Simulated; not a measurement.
Species: fluoro(trimethoxy)silane, C3H9FO3Si, net charge 0, singlet state. 
Structure (B3LYP-D3(BJ)/def2-TZVP minimum search):
```xyz
17

Si    -0.0419    -0.0184     0.3159
F     -0.7023     0.4890     1.6745
O     -0.5309     0.9593    -0.8879
C     -0.4303     2.3781    -0.8778
O      1.5531     0.0137     0.5859
C      2.5334    -0.4779    -0.3197
O     -0.5042    -1.5238    -0.0482
C     -1.7821    -1.9154    -0.5356
H      0.6087     2.6975    -0.7624
H     -1.0244     2.8057    -0.0669
H     -0.8101     2.7475    -1.8296
H      2.4728     0.0354    -1.2832
H      2.4091    -1.5508    -0.4805
H      3.5133    -0.2931     0.1182
H     -1.7081    -2.9485    -0.8727
H     -2.5316    -1.8543     0.2568
H     -2.0914    -1.2855    -1.3721
```


Property: enthalpy of formation at 298 K (from the atomisation energy, B3LYP-D3(BJ)/def2-TZVP harmonic zero-point and thermal terms from the program, and the atoms' enthalpies of formation in the G2/97 table, which holds older values for B and Si; no spin-orbit terms, and no core term in the frozen-core levels), in kcal/mol. Cores are frozen in the correlated levels unless marked. Open shells are spin-unrestricted. No spin-orbit coupling. Non-relativistic unless marked X2C. The coupled-cluster limit lacks core correlation, which all-electron functionals hold. CBS marks a two-point X^-3 extrapolation of the correlation energy; Hartree-Fock from the larger set. The bracket is a focal-point correction in the basis named.

```csv
level,program,enthalpy of formation at 298 K (kcal/mol)
HF/STO-3G,unnamed code,54.9
HF/6-31G*,unnamed code,158.7
HF/cc-pV(D+d)Z,unnamed code,183.7
HF/aug-cc-pV(T+d)Z,unnamed code,137.0
BLYP-D3(BJ)/def2-TZVPD,unnamed code + dftd3,-300.0
revPBE-D3(BJ)/def2-TZVPD,unnamed code + dftd3,-280.1
r2SCAN-D4/def2-TZVPD,unnamed code + dftd4,-308.9
PBE0/STO-3G,unnamed code,-429.0
PBE0/def2-SVP,unnamed code,-289.8
PBE0/def2-TZVPD,unnamed code,-292.2
CAM-B3LYP-D3(BJ)/def2-TZVPD,unnamed code + dftd3,-315.3
PBE-QIDH/def2-TZVPD,unnamed code,-288.0
MP2/6-31G,unnamed code,3.3
RI-MP2/aug-cc-pV(Q+d)Z,unnamed code,-337.0
"RI-MP2/CBS(aug-cc-pV(T+d)Z,aug-cc-pV(Q+d)Z)",unnamed code,-351.1
"RI-MP2/CBS(cc-pV(T+d)Z,cc-pV(Q+d)Z)",unnamed code,-350.0
CCSD/aug-cc-pV(D+d)Z,unnamed code,-173.3
CCSD(T)/6-31G,unnamed code,15.5
X2C-CCSD(T)/cc-pVTZ-DK,unnamed code,-258.4
"RI-MP2/CBS(aug-cc-pV(T+d)Z,aug-cc-pV(Q+d)Z)+[CCSD(T)-MP2]/aug-cc-pV(D+d)Z",unnamed code,-313.0
"RI-MP2/CBS(aug-cc-pV(T+d)Z,aug-cc-pV(Q+d)Z)+[CCSD(T)-MP2]/aug-cc-pV(T+d)Z",unnamed code,-314.6
```
